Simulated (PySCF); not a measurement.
C4H9+ (SMILES C[C+](C)C): values from several kinds of calculation

**Molecular properties.** Highest occupied level: -17.54 eV (M06-2X/def2-TZVP, PySCF) [1]. Highest occupied level: -14.67 eV (PBE/def2-TZVP, PySCF) [1]. Mean static polarisability: 46.5 bohr³ (M06-2X/def2-TZVP, PySCF) [1]. Mean static polarisability: 48.7 bohr³ (PBE/def2-TZVP, PySCF) [1]. Orbital gap: 9.98 eV (M06-2X/def2-TZVP, PySCF) [1]. Orbital gap: 5.12 eV (PBE/def2-TZVP, PySCF) [1].

[1] gas phase, geometry PBE-D3(BJ)/def2-SVP, which is not a minimum of the energy.

Each value carries the errors of the level beside it; levels differ from row to row.
